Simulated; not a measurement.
The gradient vanishes at this geometry of [ammonia]+ (point group D3h).

```xyz
4

N      0.0000     0.0000     0.0000
H     -0.6272    -0.8007    -0.1313
H     -0.3864     0.9470     0.0757
H      1.0136    -0.1463     0.0557
```
Charge +1, spin multiplicity 2.

Question: A frequency calculation with frozen-core CCSD(T)/def2-TZVP, unrestricted follows. What does it show?

Answer: Minimum. Harmonic wavenumbers (cm⁻¹): 862, 1547, 1547, 3340, 3521, 3521. At this point <S²> of the reference = 0.76.
